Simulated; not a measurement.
Breaking the C1–H3 bond in CHN (SMILES C#N) (multiplicity 1 held, fragments rigid). Energies count from the point at 1.067 Å.
Geometry at that point (charge 0, multiplicity 1):
```xyz
3

C      0.0000     0.0000    -0.4969
N      0.0000     0.0000     0.6493
H      0.0000     0.0000    -1.5636
```

R- and RO- levels are restricted; in cc, def2 and unpolarised 6-31G sets they are followed outwards from rest. Unrestricted levels (U-) break spin symmetry where that is lower. Curves can end on different states.

Frozen-core correlation.

The values were computed with Gaussian orbitals. Each number belongs to the level named beside it.

Energies in kJ/mol.

```
R (Å)  R-MP2/cc-pVDZ  U-MP2/cc-pVDZ  U-SCS-MP2/cc-pVDZ  R-CCSD(T)/cc-pVDZ  U-CCSD(T)/cc-pVDZ  R-CCSDT/cc-pVDZ
-----  -------------  -------------  -----------------  -----------------  -----------------  ---------------
0.853            154            154                155                157                157              157
0.960             34             34                 34                 35                 35               35
1.067              0              0                  0                  0                  0                0
1.173             15             15                 14                 13                 13               13
1.280             56             56                 55                 52                 52               52
1.440            139            139                138                131                131              131
1.600            229            231                229                215                215              215
1.867            368            459                467                337                348              337
2.133            480            544                554                424                446              425
2.454            576            581                592                480                507              486
2.880            649            595                606                492                527              519
3.414            672            599                610                466                531              529
```

Doubts at one or more of the structures used: a restricted determinant that unrestricted orbitals would lower (R-MP2/cc-pVDZ, R-CCSD(T)/cc-pVDZ, R-CCSDT/cc-pVDZ); a spin-contaminated determinant (U-MP2/cc-pVDZ, U-SCS-MP2/cc-pVDZ, U-CCSD(T)/cc-pVDZ); other coupled-cluster roots lie near (R-CCSD(T)/cc-pVDZ, R-CCSDT/cc-pVDZ); T1 above 0.05 (R-CCSD(T)/cc-pVDZ, U-CCSD(T)/cc-pVDZ, R-CCSDT/cc-pVDZ); the program's own flag: large difference (U-CCSD(T)/cc-pVDZ).
